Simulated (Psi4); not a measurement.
# C4H6 (2-butyne) at PBE0/cc-pVDZ

Aim: the energy change on altering one bond length of C4H6 (2-butyne) at PBE0/cc-pVDZ, from 2 runs. 

The results are computed with Psi4 1.11.

1 further run of the same task is left out (set aside as unsound or not needed).

## 1. The structure to begin with

The species is C4H6 (10 atoms), meant as a singlet with charge 0. As SMILES, `CC#CC`. The coordinates come from a PBE0-D4/def2-TZVP relaxation.

Bond lengths: C1–C2 1.451 Å, C2–C3 1.202 Å, C3–C4 1.451 Å, C1–H5 1.093 Å, C1–H6 1.093 Å, C1–H7 1.093 Å, C4–H8 1.093 Å, C4–H9 1.093 Å, C4–H10 1.093 Å. Some angles: C1–C2–C3 180.0°, C2–C3–C4 180.0°, C2–C1–H5 111.1°, C2–C1–H6 111.1°, C2–C1–H7 111.1°, C3–C4–H8 111.1°, C3–C4–H9 111.1°, C3–C4–H10 111.1°, H5–C1–H6 107.8°, H5–C1–H7 107.8°.

## 2. A single-point energy at PBE0/cc-pVDZ

Input file c4h6.dat:

```
memory 1600 MB

molecule molecule1 {
  0 1
  C     -0.988400     1.211300    -1.318100
  C     -0.283900     0.351000    -0.385600
  C      0.299800    -0.361500     0.386500
  C      1.005100    -1.221500     1.318700
  H     -1.555600     0.623200    -2.044200
  H     -1.691300     1.865400    -0.795800
  H     -0.291300     1.844700    -1.872600
  H      2.083000    -1.195200     1.139600
  H      0.830200    -0.909200     2.351500
  H      0.675500    -2.259300     1.223000
  symmetry c1
  no_reorient
  no_com
}

set {
  basis                cc-pVDZ
  reference            rks
  puream               true
  e_convergence        1e-09
  d_convergence        1e-08
  scf_type             pk
  dft_radial_points    99
  dft_spherical_points 590
}

energy('pbe0')
print_variables()
```

Started as:

```sh
$ psi4 -i c4h6.dat -o c4h6.out -n 1
```

c4h6.out:

```text
[...]
  Running in c1 symmetry.
[...]
  Nuclear repulsion =  100.368215738223157
[...]
  Multiplicity = 1
[...]
  Nalpha       = 15
  Nbeta        = 15
[...]
    Number of basis functions: 86
[...]
   @RKS iter   1:  -155.49522932774147   -3.86573e-01   8.15321e-03 ADIIS/DIIS
[...]
   @RKS iter  10:  -155.78575656279398   -9.09495e-13   9.32111e-10 DIIS
[...]
    Orbital Energies [Eh]
    ---------------------
    Doubly Occupied:
       1A    -10.245441     2A    -10.245423     3A    -10.217351
       4A    -10.214866     5A     -0.805205     6A     -0.765135
       7A     -0.685148     8A     -0.491352     9A     -0.443902
      10A     -0.440830    11A     -0.440811    12A     -0.427125
      13A     -0.427104    14A     -0.256204    15A     -0.256201
[...]
  @RKS Final Energy:  -155.78575656279398
   => Energetics <=
    Nuclear Repulsion Energy =            100.3682157382231566
    One-Electron Energy =                -406.7139787289933111
    Two-Electron Energy =                 168.5645266144510401
    DFT Exchange-Correlation Energy =     -18.0045201864748847
    Empirical Dispersion Energy =           0.0000000000000000
    VV10 Nonlocal Energy =                  0.0000000000000000
    Total Energy =                       -155.7857565627939778
[...]
 Multipole Moments:
 ------------------------------------------------------------------------------------
     Multipole            Electronic (a.u.)      Nuclear  (a.u.)        Total (a.u.)
 ------------------------------------------------------------------------------------
 L = 1.  Multiply by 2.5417464519 to convert [e a0] to [Debye]
 Dipole X            :         -0.4647499            0.4650616            0.0003117
 Dipole Y            :          0.2922808           -0.2921517            0.0001292
 Dipole Z            :         -0.0199672            0.0198421           -0.0001250
 Magnitude           :                                                    0.0003598
[...]
```

Wall time 20 s (1 thread of Intel Xeon Platinum 8488C (Sapphire Rapids), shared host); peak memory 0.92 GiB.

## 3. The distorted shape: energy and forces at PBE0/cc-pVDZ

Input file c4h6.py:

```python
import psi4

psi4.set_memory(1600000000)
psi4.set_num_threads(1)
psi4.set_output_file('c4h6.out', False)

geom = psi4.geometry("""
0 1
C     -1.833776     2.243631    -2.437069
C     -0.283900     0.351000    -0.385600
C      0.299800    -0.361500     0.386500
C      1.005100    -1.221500     1.318700
H     -2.400976     1.655531    -3.163169
H     -2.536676     2.897731    -1.914769
H     -1.136676     2.877031    -2.991569
H      2.083000    -1.195200     1.139600
H      0.830200    -0.909200     2.351500
H      0.675500    -2.259300     1.223000
units angstrom
symmetry c1
""")

psi4.set_options(dict(puream=True, e_convergence=1e-09, d_convergence=1e-08, scf_type='pk', dft_radial_points=99, dft_spherical_points=590))

energy_value, wavefunction = psi4.gradient("pbe0/cc-pVDZ", molecule=geom, return_wfn=True)
print('gradient / Eh bohr^-1')
print(energy_value.np.round(6))
print(f'energy = {wavefunction.energy():.10f} Eh')
for k, v in sorted(psi4.core.scalar_variables().items()):
    print(f'{k:45s} {v:18.10f}')
```

Started as:

```sh
$ python c4h6.py
```

c4h6.out, shortened:

```text
[...]
  Running in c1 symmetry.
[...]
  Nuclear repulsion =   84.645854054160054
[...]
  Multiplicity = 1
[...]
  Nalpha       = 15
  Nbeta        = 15
[...]
    Number of basis functions: 86
[...]
   @RKS iter   1:  -155.16232803629757   -6.35425e-01   8.17617e-03 ADIIS/DIIS
[...]
   @RKS iter  14:  -155.53695557251910   -7.47491e-12   3.11418e-09 DIIS
[...]
  @RKS Final Energy:  -155.53695557251910
   => Energetics <=
    Nuclear Repulsion Energy =             84.6458540541600541
    One-Electron Energy =                -375.1225793831451369
    Two-Electron Energy =                 152.7620891766717364
    DFT Exchange-Correlation Energy =     -17.8223194202057442
    Empirical Dispersion Energy =           0.0000000000000000
    VV10 Nonlocal Energy =                  0.0000000000000000
    Total Energy =                       -155.5369555725191049
[...]
 Multipole Moments:
 ------------------------------------------------------------------------------------
     Multipole            Electronic (a.u.)      Nuclear  (a.u.)        Total (a.u.)
 ------------------------------------------------------------------------------------
 L = 1.  Multiply by 2.5417464519 to convert [e a0] to [Debye]
 Dipole X            :          0.4838608           -1.0544355           -0.5705747
 Dipole Y            :         -0.5926184            1.2897920            0.6971736
 Dipole Z            :          0.6423158           -1.3980751           -0.7557593
 Magnitude           :                                                    1.1759161
[...]
  -Total Gradient:
     Atom            X                  Y                   Z
    ------   -----------------  -----------------  -----------------
       1        0.013028701346    -0.015815699980     0.017192753306
       2        0.037366957254    -0.045613312108     0.049435441763
       3       -0.015282605807     0.018630792805    -0.020194755350
       4        0.000175856360    -0.000132763244     0.000140922550
       5       -0.006109060469     0.023262286853    -0.008386402703
       6       -0.004417625394     0.007912863394    -0.023811363451
       7       -0.021752485501     0.008152832059    -0.010478642409
       8       -0.005406966363    -0.000070607887     0.000835780202
       9        0.000822854168    -0.001490058464    -0.005150203658
      10        0.001574598735     0.005163785223     0.000416771148
[...]
```

Standard output:

```text
gradient / Eh bohr^-1
[[ 1.3029e-02 -1.5816e-02  1.7193e-02]
 [ 3.7367e-02 -4.5613e-02  4.9435e-02]
 [-1.5283e-02  1.8631e-02 -2.0195e-02]
 [ 1.7600e-04 -1.3300e-04  1.4100e-04]
 [-6.1090e-03  2.3262e-02 -8.3860e-03]
 [-4.4180e-03  7.9130e-03 -2.3811e-02]
 [-2.1752e-02  8.1530e-03 -1.0479e-02]
 [-5.4070e-03 -7.1000e-05  8.3600e-04]
 [ 8.2300e-04 -1.4900e-03 -5.1500e-03]
 [ 1.5750e-03  5.1640e-03  4.1700e-04]]
energy = -155.5369555725 Eh
CURRENT ENERGY                                   -155.5369555725
CURRENT REFERENCE ENERGY                         -155.5369555725
DD SOLVATION ENERGY                                 0.0000000000
DFT FUNCTIONAL TOTAL ENERGY                      -155.5369555725
DFT TOTAL ENERGY                                 -155.5369555725
DFT VV10 ENERGY                                     0.0000000000
DFT XC ENERGY                                     -17.8223194202
GRID ELECTRONS ALPHA                               15.0000000575
GRID ELECTRONS BETA                                15.0000000575
GRID ELECTRONS TOTAL                               30.0000001149
NUCLEAR REPULSION ENERGY                           84.6458540542
ONE-ELECTRON ENERGY                              -375.1225793831
PCM POLARIZATION ENERGY                             0.0000000000
PE ENERGY                                           0.0000000000
SCF ITERATION ENERGY                             -155.5369555725
SCF ITERATIONS                                     14.0000000000
SCF TOTAL ENERGY                                 -155.5369555725
TWO-ELECTRON ENERGY                               152.7620891767
XC GRID RADIAL POINTS                              99.0000000000
XC GRID SPHERICAL POINTS                          590.0000000000
XC GRID TOTAL POINTS                           556041.0000000000
```

Run time: 29 s. Hardware: 1 thread of Intel Xeon Platinum 8488C (Sapphire Rapids), shared host; peak memory 0.86 GiB.

## 4. Summary of results

At PBE0/cc-pVDZ:

```
                                                         quantity          value
                                        first shape: total energy  -155.78576 Eh
                                       first shape: dipole moment         0.00 D
                                         first shape: HOMO energy       -6.97 eV
                                         first shape: LUMO energy        1.93 eV
                                       first shape: HOMO–LUMO gap        8.90 eV
                                    distorted shape: total energy  -155.53696 Eh
                                   distorted shape: dipole moment         2.99 D
                                     distorted shape: HOMO energy       -6.79 eV
                                     distorted shape: LUMO energy       -4.85 eV
                                   distorted shape: HOMO–LUMO gap        1.95 eV
                        distorted shape: largest force on an atom     3.957 eV/Å
energy change with the C1–C2 bond stretched from 1.451 to 3.193 Å       6.770 eV
```

In words: One bond (distorted shape) is far stretched, which a spin-restricted single reference describes badly; a broken-symmetry solution may lie lower. With the C1–C2 bond stretched from 1.451 to 3.193 Å the energy rises by 6.77 eV (653 kJ/mol). The first shape isn't relaxed at this level, so the change isn't measured from a minimum. A restricted reference can't describe the breaking bond well at this length.
